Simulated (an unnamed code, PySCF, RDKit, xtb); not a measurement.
**Solving [AlN2H4]−, step by step**

Task: start from the formula [AlN2H4]− (charge -1), draw up candidate structures, narrow them down in stages, and characterise the one that lies lowest at 298.15 K.

The funnel: GFN2-xTB relaxations, single points with a density functional, relaxations at BLYP-D3(BJ)/def2-SVPD, harmonic vibrations, and a last energy at a higher level. All values are calculated.

4 further runs of the same task are left out: 4 set aside as unsound or not needed.

**1. Candidates**

All bonding patterns within simple valence rules are listed by program: one Lewis structure each, at most two rings and one unusual centre or charged pair. O–O, O–halogen and N–halogen bonds and N–N–N chains are not drawn. That gives 7 candidates.

| label | SMILES | spin |
| --- | --- | --- |
| c008 | N=[N][AlH3-] | singlet |
| c611 | [NH-][AlH][NH2] | singlet |
| c616 | [N-]=[NH+][AlH3-] | singlet |
| c672 | [NH]1[NH][AlH2-]1 | singlet |
| c706 | N[N-][AlH2] | singlet |
| c808 | [NH-][NH][AlH2] | singlet |
| c972 | [N-]1[NH2+][AlH2-]1 | singlet |

Candidates are built by distance geometry, with a force field where one applies, in up to four conformers (letters a to d). 10 starts with atoms placed at random are added, to find patterns that the rules miss.

**2. Search with GFN2-xTB**

All 17 starts are relaxed the same way. One of them, c808a (enumerated, embedded by distance geometry and UFF), in full:

File start.xyz:

```xyz
7
c808a
Al    -1.181717     2.043766     1.014967
N     -3.382431     0.755439     0.159846
N     -2.024917     0.659103    -0.050303
H     -3.843514     1.295144    -0.723081
H     -1.724519    -0.240554     0.336957
H     -2.095638     2.828441     2.069212
H     -0.048851     2.920267     0.341677
```

On the command line:

```sh
$ xtb start.xyz --gfn 2 --opt --chrg -1
```

Output, shortened:

```text
* xtb version 6.7.1
[...]
          :  # basis functions                  22          :
[...]
          :  # electrons                        18          :
[...]
          :  Hamiltonian                  GFN2-xTB          :
[...]
          :  net charge                         -1          :
          :  unpaired electrons                  0          :
[...]
   *** convergence criteria satisfied after 21 iterations ***
[...]
   *** GEOMETRY OPTIMIZATION CONVERGED AFTER 28 ITERATIONS ***
[...]
   *** convergence criteria satisfied after 3 iterations ***
[...]
         ::                     SUMMARY                     ::
         :::::::::::::::::::::::::::::::::::::::::::::::::::::
         :: total energy              -9.126477811952 Eh    ::
         :: gradient norm              0.000540018162 Eh/a0 ::
         :: HOMO-LUMO gap              4.758174780919 eV    ::
         ::.................................................::
         :: SCC energy                -9.197824267832 Eh    ::
         :: -> isotropic ES            0.183481048046 Eh    ::
         :: -> anisotropic ES          0.003258739807 Eh    ::
         :: -> anisotropic XC          0.013460222423 Eh    ::
         :: -> dispersion             -0.004307777956 Eh    ::
         :: repulsion energy           0.071346455881 Eh    ::
         :: add. restraining           0.000000000000 Eh    ::
         :: total charge              -1.000000000000 e     ::
         :::::::::::::::::::::::::::::::::::::::::::::::::::::
[...]
         9        2.0000           -0.1132712              -3.0823 (HOMO)
        10                          0.0615885               1.6759 (LUMO)
[...]
     #   Z          covCN         q      C6AA      α(0)
     1  13 Al       3.305     0.262    95.766    19.941
     2   7 N        2.598    -0.405    30.524     8.205
     3   7 N        2.598    -0.405    30.514     8.204
     4   1 H        0.860     0.058     2.237     2.343
     5   1 H        0.860     0.058     2.240     2.345
     6   1 H        0.869    -0.284    20.069     7.015
     7   1 H        0.869    -0.284    20.080     7.017
[...]
     #   Z sym  total        # sym  WBO       # sym  WBO       # sym  WBO
 ---------------------------------------------------------------------------
     1  13 Al   3.725 --     3 N    1.005     2 N    1.004     6 H    0.835
                             7 H    0.835
     2   7 N    2.994 --     1 Al   1.004     3 N    0.970     4 H    0.968
     3   7 N    2.995 --     1 Al   1.005     2 N    0.970     5 H    0.968
     4   1 H    0.997 --     2 N    0.968
     5   1 H    0.997 --     3 N    0.968
     6   1 H    0.919 --     1 Al   0.835
     7   1 H    0.919 --     1 Al   0.835
 ---------------------------------------------------------------------------
[...]
molecular dipole:
                 x           y           z       tot (Debye)
 q only:        3.539      -3.247      -1.132
   full:        3.462      -3.361      -1.199      12.637
molecular quadrupole (traceless):
[...]
          | TOTAL ENERGY               -9.126477811952 Eh   |
          | GRADIENT NORM               0.000540018162 Eh/α |
          | HOMO-LUMO GAP               4.758174780919 eV   |
           -------------------------------------------------
[...]
```

**3. What the search left**

17 of the 17 relaxations converged; 7 ended on a minimum already found. 10 distinct structures remain:

| label | start | SMILES after | spin | energy (kcal/mol) | note |
| --- | --- | --- | --- | --- | --- |
| c611a | drawn and random | [NH-][AlH][NH2] | singlet | 0.0 |  |
| c447 | random and drawn | [NH]1[NH][AlH2-]1 | singlet | 5.8 |  |
| c008a | drawn | N=[N][AlH3-] | singlet | 8.6 |  |
| c616a | drawn | [N]1[NH][AlH3]1 ‡ | singlet | 12.2 | bonds changed |
| c706a | drawn | N[N-][AlH2] | singlet | 31.0 |  |
| c972a | drawn | [N-]1[NH2+][AlH2-]1 | singlet | 35.9 |  |
| c244 | random | [N][AlH2][NH2] ‡ | singlet | 61.5 |  |
| c517 | random | [H].[NH2][NH][Al] ‡ | singlet | 66.9 | fell apart |
| c542 | random | [H].[NH2][NH][Al] ‡ | singlet | 69.5 | fell apart |
| c081 | random | [H][H].[N][AlH][NH] ‡ | singlet | 104.1 | fell apart |

‡ marks the bonded skeleton alone, with all bonds drawn single: no Lewis structure was assigned that passes a check against the bond lengths.

**4. Single points on the low minima**

A choice of the minima (the low ones first, few conformers of a pattern, up to a cap) and the lowest that fell apart get a single point at r2SCAN-D4/def2-SVPD on the tight-binding geometry, and one at HF/STO-3G for comparison. The lowest singlets are also tried as triplets at the same geometry (label ending in t). The first, c611a:

File input.yaml:

```yaml
crystal:
  periodic: [false, false, false]
  atoms:
    - symbol: Al
      position_ang: [-2.198882, 1.006629, 0.303591]
    - symbol: "N"
      position_ang: [-3.913934, 0.868613, 0.342833]
    - symbol: N
      position_ang: [-1.190197, 2.491176, 0.703648]
    - symbol: H
      position_ang: [-4.262520, -0.057709, 0.087708]
    - symbol: H
      position_ang: [-0.978530, -0.020378, -0.069937]
    - symbol: H
      position_ang: [-1.624384, 3.361338, 0.991778]
    - symbol: H
      position_ang: [-0.186633, 2.637737, 0.670396]
basis:
  gaussian:
    orbitals: def2-SVPD
total_charge: -1
hamiltonian:
  xc: {name: r2SCAN}
  dispersion: d4
scf:
  lower_state_search: "off"
```

On the command line:

```sh
$ dft run input.yaml --threads 1 --pin off --max-ram 2610MiB --events-out events.jsonl --progress --plain --runs-dir runs
```

Output, shortened:

```text
Warning: RAYON_NUM_THREADS=1 ignored (pool sized by the plan → 1); use --threads N
Functional definition: r2SCAN
  name "r2SCAN"
[...]
835 factors; their error is unknown
[...]
mean field -9636.75820686 eV, -354.1443320727 hartree, gradient 1.0e-6 eV, S^2 0.000000; 0 other end points of the search recorded, 0 dependent functions left out
reference -9636.75822422 eV, -354.1443327108 hartree; 16, 16 occupied and 80, 80 virtual orbitals, 835 factors
Total energy: -9636.78674287 eV, -354.1453807518 hartree
Checks for a lower state left out: stability, starts, cluster_reference, orbital_swaps, neighbouring_geometries, increment
```

Wall time 2 s (1 thread of Intel Xeon Platinum 8259CL at 2.50GHz (Skylake/Cascade Lake), shared host).

Relative energies in kcal/mol, each column from its lowest structure that stays in one piece:

```csv
label,SMILES,spin,GFN2-xTB,HF/STO-3G,r2SCAN-D4/def2-SVPD
c611a,[NH-][AlH][NH2],singlet,0.0,18.4,0.0
c447,[NH]1[NH][AlH2-]1,singlet,5.8,0.0,40.1
c008a,N=[N][AlH3-],singlet,8.6,3.5,50.5
c616a,[N]1[NH][AlH3]1 ‡,singlet,12.2,12.8,59.6
c706a,N[N-][AlH2],singlet,31.0,64.1,64.4
c972a,[N-]1[NH2+][AlH2-]1,singlet,35.9,46.6,67.4
c611at,[NH-][AlH][NH2],triplet,–,–,68.1
c008at,N=[N][AlH3-],triplet,–,–,76.2
c447t,[NH]1[NH][AlH2-]1,triplet,–,–,115.1
```

‡ marks the bonded skeleton alone, with all bonds drawn single: no Lewis structure was assigned that passes a check against the bond lengths.

**5. Refinement at BLYP-D3(BJ)/def2-SVPD**

3 candidates are relaxed at BLYP-D3(BJ)/def2-SVPD (chosen among the lowest in one piece). The first, c611a:

File input.yaml:

```yaml
crystal:
  periodic: [false, false, false]
  atoms:
    - {symbol: Al, position_ang: [-2.198882, 1.006629, 0.303591]}
    - {symbol: "N", position_ang: [-3.913934, 0.868613, 0.342833]}
    - {symbol: N, position_ang: [-1.190197, 2.491176, 0.703648]}
    - {symbol: H, position_ang: [-4.262520, -0.057709, 0.087708]}
    - {symbol: H, position_ang: [-0.978530, -0.020378, -0.069937]}
    - {symbol: H, position_ang: [-1.624384, 3.361338, 0.991778]}
    - {symbol: H, position_ang: [-0.186633, 2.637737, 0.670396]}
basis:
  gaussian:
    orbitals: def2-SVPD
total_charge: -1
hamiltonian:
  xc: {name: BLYP}
  dispersion: d3bj
scf:
  lower_state_search: "off"
relax:
  f_tol: 0.003
```

On the command line:

```sh
$ dft run input.yaml --threads 1 --pin off --max-ram 2610MiB --events-out events.jsonl --progress --plain --runs-dir runs
```

Output, shortened:

```text
Warning: RAYON_NUM_THREADS=1 ignored (pool sized by the plan → 1); use --threads N
[...]
Functional definition: BLYP
  name "BLYP"
[...]
835 factors; their error is unknown
[...]
mean field -9638.33639111 eV, -354.2023292742 hartree, gradient 5.6e-7 eV, S^2 0.000000; 0 other end points of the search recorded, 0 dependent functions left out
[...]
reference -9638.33674457 eV, -354.2023422635 hartree; 16, 16 occupied and 80, 80 virtual orbitals, 835 factors
relax step   1: F+E_penalty+E_count = -9638.54532889 eV  Δ(F+E_penalty+E_count) = +0.000e0 eV  max|allowed force component| = 1.259e0 eV/Å  Δτ_max = 0.0000 Å  (18 SCF iters, accepted)
[...]
relax step   6: F+E_penalty+E_count = -9638.63443669 eV  Δ(F+E_penalty+E_count) = -1.430e-4 eV  max|allowed force component| = 9.940e-3 eV/Å  Δτ_max = 0.0056 Å  (22 SCF iters, accepted)
[...]
relax step   7: F+E_penalty+E_count = -9638.63444927 eV  Δ(F+E_penalty+E_count) = -1.258e-5 eV  max|allowed force component| = 1.890e-3 eV/Å  Δτ_max = 0.0009 Å  (13 SCF iters, accepted)
Total energy: -9638.63480212 eV, -354.2132956767 hartree
Atom 0 at    -2.107310     0.951574     0.278929 Å, force     0.001125     0.000482     0.000437 eV/Å
Atom 1 at    -3.852386     0.871945     0.348031 Å, force    -0.000379     0.000120     0.000104 eV/Å
Atom 2 at    -1.225471     2.523081     0.707775 Å, force    -0.001199    -0.001890    -0.000660 eV/Å
Atom 3 at    -4.372223     0.015458     0.116664 Å, force    -0.000480    -0.000322    -0.000245 eV/Å
Atom 4 at    -0.904676    -0.103469    -0.104678 Å, force    -0.000134     0.000023    -0.000046 eV/Å
Atom 5 at    -1.681259     3.390893     0.994805 Å, force     0.000182     0.000828     0.000294 eV/Å
Atom 6 at    -0.211755     2.637924     0.688491 Å, force     0.000885     0.000759     0.000116 eV/Å
Dipole moment:     0.625537     0.387437     0.083923 e Å
Checks for a lower state left out: stability, starts, cluster_reference, orbital_swaps, neighbouring_geometries, increment
```

Wall time 11 s (1 thread of Intel Xeon Platinum 8259CL at 2.50GHz (Skylake/Cascade Lake), shared host).

Energy change by step (eV): 0.0000, -0.0701, -0.0827, -0.0876, -0.0890, -0.0891, -0.0891.

After the run. Bond lengths: Al1–N2 1.748 Å, Al1–N3 1.852 Å, N2–H4 1.028 Å, Al1–H5 1.645 Å, N3–H6 1.021 Å, N3–H7 1.020 Å. Angles: N2–Al1–N3 120.3°, Al1–N2–H4 122.3°, N2–Al1–H5 135.2°, N3–Al1–H5 104.5°, Al1–N3–H6 125.0°, Al1–N3–H7 124.3°, H6–N3–H7 110.7°.

**6. The relaxed candidates**

```
label     spin  r2SCAN-D4/def2-SVPD (kcal/mol)  BLYP-D3(BJ)/def2-SVPD, relaxed (kcal/mol)  time
c611a  singlet                             0.0                                        0.0  11 s
 c447  singlet                            40.1                                       35.8  13 s
c008a  singlet                            50.5                                       36.9  46 s
```

c611a: Bond lengths: Al1–N2 1.748 Å, Al1–N3 1.852 Å, N2–H4 1.028 Å, Al1–H5 1.645 Å, N3–H6 1.021 Å, N3–H7 1.020 Å. Angles: N2–Al1–N3 120.3°, Al1–N2–H4 122.3°, N2–Al1–H5 135.2°, N3–Al1–H5 104.5°, Al1–N3–H6 125.0°, Al1–N3–H7 124.3°, H6–N3–H7 110.7°.

c447: Bond lengths: Al1–N2 1.895 Å, Al1–N3 1.895 Å, Al1–H4 1.630 Å, N2–H5 1.031 Å, Al1–H6 1.630 Å, N3–H7 1.031 Å. Angles: N2–Al1–N3 49.6°, Al1–N2–H5 115.4°, N2–Al1–H4 117.2°, N2–Al1–H6 123.1°, N3–Al1–H4 123.1°, N3–Al1–H6 117.2°, Al1–N3–H7 115.4°, H4–Al1–H6 112.8°. A long bond or contact: N2–N3 1.591 Å.

c008a: Bond lengths: Al1–N3 1.965 Å, N2–N3 1.252 Å, N2–H4 1.088 Å, Al1–H5 1.648 Å, Al1–H6 1.636 Å, Al1–H7 1.636 Å. Angles: Al1–N3–N2 123.5°, N3–Al1–H5 103.8°, N3–Al1–H6 107.3°, N3–Al1–H7 107.3°, N3–N2–H4 111.7°, H5–Al1–H6 113.2°, H5–Al1–H7 113.2°, H6–Al1–H7 111.4°.

**7. Are they minima? Harmonic frequencies**

The lowest few in one piece go on as finalists. Harmonic vibrations at BLYP-D3(BJ)/def2-SVPD test each finalist and give the zero-point energy and the thermal terms. The first, c611a:

File input.yaml:

```yaml
crystal:
  periodic: [false, false, false]
  atoms:
    - {symbol: Al, position_ang: [-2.107310, 0.951574, 0.278929]}
    - {symbol: "N", position_ang: [-3.852386, 0.871945, 0.348031]}
    - {symbol: "N", position_ang: [-1.225471, 2.523081, 0.707775]}
    - {symbol: H, position_ang: [-4.372223, 0.015458, 0.116664]}
    - {symbol: H, position_ang: [-0.904676, -0.103469, -0.104678]}
    - {symbol: H, position_ang: [-1.681259, 3.390893, 0.994805]}
    - {symbol: H, position_ang: [-0.211755, 2.637924, 0.688491]}
basis:
  gaussian:
    orbitals: def2-SVPD
total_charge: -1
magnetization:
  spin_polarized: false
hamiltonian:
  xc: {name: BLYP}
  dispersion: d3bj
scf:
  lower_state_search: off
phonons: {}
```

On the command line:

```sh
$ dft run input.yaml --threads 1 --pin off --max-ram 2610MiB --events-out events.jsonl --progress --plain --runs-dir runs
```

Output, shortened:

```text
Warning: RAYON_NUM_THREADS=1 ignored (pool sized by the plan → 1); use --threads N
[... 2 set-up lines as earlier in the session ...]
[...]
835 factors; their error is unknown
[...]
mean field -9638.42624281 eV, -354.2056312634 hartree, gradient 1.3e-6 eV, S^2 0.000000; 0 other end points of the search recorded, 0 dependent functions left out
[...]
reference -9638.42659575 eV, -354.2056442337 hartree; 16, 16 occupied and 80, 80 virtual orbitals, 835 factors
[...]
835 factors; their error is unknown
mean field -9638.42613542 eV, -354.2056273168 hartree, gradient 7.9e-7 eV, S^2 0.000000; 0 other end points of the search recorded, 0 dependent functions left out
[...]
reference -9638.42648836 eV, -354.2056402871 hartree; 16, 16 occupied and 80, 80 virtual orbitals, 835 factors
[...]
835 factors; their error is unknown
[...]
Total energy: -9638.63480136 eV, -354.2132956485 hartree
Atom 0 at    -2.107310     0.951574     0.278929 Å, force     0.001104     0.000490     0.000440 eV/Å
Atom 1 at    -3.852386     0.871945     0.348031 Å, force    -0.000346     0.000150     0.000112 eV/Å
Atom 2 at    -1.225471     2.523081     0.707775 Å, force    -0.001184    -0.001883    -0.000659 eV/Å
Atom 3 at    -4.372223     0.015458     0.116664 Å, force    -0.000498    -0.000354    -0.000254 eV/Å
Atom 4 at    -0.904676    -0.103469    -0.104678 Å, force    -0.000130     0.000018    -0.000047 eV/Å
Atom 5 at    -1.681259     3.390893     0.994805 Å, force     0.000180     0.000823     0.000292 eV/Å
Atom 6 at    -0.211755     2.637924     0.688491 Å, force     0.000875     0.000756     0.000116 eV/Å
Dipole moment:     0.625538     0.387437     0.083922 e Å
Vibrations: 212.65 264.53 317.99 430.93 476.81 484.99 591.19 657.10 711.73 894.77 1489.62 1655.84 3418.82 3457.45 3557.74 cm⁻¹, zero-point energy 1.154426 eV
Checks for a lower state left out: stability, starts, cluster_reference, orbital_swaps, neighbouring_geometries, increment
```

Wall time 73 s (1 thread of Intel Xeon Platinum 8259CL at 2.50GHz (Skylake/Cascade Lake), shared host).

**8. Thermal terms of the finalists**

At 298.15 K and 1 atm, ideal gas, rigid rotor and harmonic oscillator:

```
label             SMILES     spin  point group  lowest mode (cm⁻¹)  zero-point (kcal/mol)  G − E (kcal/mol)
c611a    [NH-][AlH][NH2]  singlet           Cs                 213                   26.6               9.7
 c447  [NH]1[NH][AlH2-]1  singlet           C2                 389                   25.5               9.3
c008a       N=[N][AlH3-]  singlet           Cs                 135                   22.0               5.2
```

Chiral structures get −RT ln 2 for their mirror image.

**9. Last filter: a higher level**

Each finalist gets a single point at CCSD(T)/def2-SVPD + MP2/def2-TZVPPD - MP2/def2-SVPD.

c611a, CCSD(T)/def2-SVPD:

input.yaml: that of step 7 with these lines changed.

```diff
@@ -5,3 +5,3 @@
     - {symbol: "N", position_ang: [-3.852386, 0.871945, 0.348031]}
-    - {symbol: "N", position_ang: [-1.225471, 2.523081, 0.707775]}
+    - {symbol: N, position_ang: [-1.225471, 2.523081, 0.707775]}
     - {symbol: H, position_ang: [-4.372223, 0.015458, 0.116664]}
@@ -16,7 +16,5 @@
   spin_polarized: false
-hamiltonian:
-  xc: {name: BLYP}
-  dispersion: d3bj
-scf:
-  lower_state_search: off
-phonons: {}
+  initial_magnetization: 0
+correlation:
+  method: ccsd_t
+  frozen_orbitals: {Al: 5, "N": 1, H: 0}
```

On the command line:

```sh
$ dft run input.yaml --threads 1 --pin off --max-ram 2610MiB --events-out events.jsonl --progress --plain --runs-dir runs
```

Output, shortened:

```text
Warning: RAYON_NUM_THREADS=1 ignored (pool sized by the plan → 1); use --threads N
Functional definition: HF
  name "HF"
[...]
916 factors; integrals over basis functions are off by at most 1.3e-3 eV
[...]
mean field -9605.77069584 eV, -353.0055620470 hartree, gradient 2.3e-6 eV, S^2 0.000000; 0 other end points of the search recorded, 0 dependent functions left out
7 core orbitals not correlated: weight in the atoms' cores, before any rotation towards them, 1.000 or more for the frozen orbitals, at most 0.000 for the correlated occupied ones
reference -9605.77069584 eV, -353.0055620470 hartree; 9, 9 occupied and 80, 80 virtual orbitals, 916 factors
second order -12.67608286 eV of doubles, -0.00000000 eV of singles
cycle   1  -12.75493248 eV  change   -7.9e-2 eV  update   1.1e-1
[...]
cycle  12  -13.24605774 eV  change   -8.2e-6 eV  update   7.2e-6
perturbative correction -0.50919423 eV, -0.0187125429 hartree
Total energy: -9619.52594782 eV, -353.5110582335 hartree
```

Run time: 6.9 s. Hardware: 1 thread of Intel Xeon Platinum 8259CL at 2.50GHz (Skylake/Cascade Lake), shared host.

**10. c611a at MP2/def2-TZVPPD**

input.yaml: that of step 9 with these lines changed.

```diff
@@ -4,3 +4,3 @@
     - {symbol: Al, position_ang: [-2.107310, 0.951574, 0.278929]}
-    - {symbol: "N", position_ang: [-3.852386, 0.871945, 0.348031]}
+    - {symbol: N, position_ang: [-3.852386, 0.871945, 0.348031]}
     - {symbol: N, position_ang: [-1.225471, 2.523081, 0.707775]}
@@ -12,3 +12,3 @@
   gaussian:
-    orbitals: def2-SVPD
+    orbitals: def2-TZVPPD.json
 total_charge: -1
@@ -18,3 +18,3 @@
 correlation:
-  method: ccsd_t
+  method: mp2
   frozen_orbitals: {Al: 5, "N": 1, H: 0}
```

The basis set def2-TZVPPD is read from a file made from the Basis Set Exchange's data (not shown).

On the command line:

```sh
$ dft run input.yaml --threads 1 --pin off --max-ram 2610MiB --events-out events.jsonl --progress --plain --runs-dir runs
```

Output:

```text
Warning: RAYON_NUM_THREADS=1 ignored (pool sized by the plan → 1); use --threads N
[... 2 set-up lines as earlier in the session ...]
  exchange = exact_x
  correlation = 0
1100 factors; integrals over basis functions are off by at most 1.2e-3 eV
mean field evaluation 1: about -9608.5688 eV, gradient 3.3e1 eV
mean field evaluation 2: about -9608.5696 eV, gradient 3.3e1 eV
mean field evaluation 4: about -9611.4350 eV, gradient 4.0e0 eV
mean field evaluation 8: about -9611.5025 eV, gradient 1.9e-1 eV
mean field -9611.50302987 eV, -353.2162214371 hartree, gradient 1.9e-6 eV, S^2 0.000000; 0 other end points of the search recorded, 0 dependent functions left out
7 core orbitals not correlated: weight in the atoms' cores, before any rotation towards them, 1.000 or more for the frozen orbitals, at most 0.000 for the correlated occupied ones
reference -9611.50302987 eV, -353.2162214371 hartree; 9, 9 occupied and 174, 174 virtual orbitals, 1100 factors
second order -14.87644956 eV of doubles, -0.00000000 eV of singles
Total energy: -9626.37947943 eV, -353.7629208747 hartree
```

Run time: 6 s. Hardware: 1 thread of Intel Xeon Platinum 8259CL at 2.50GHz (Skylake/Cascade Lake), shared host.

(Part 1 of 2 ends here.)
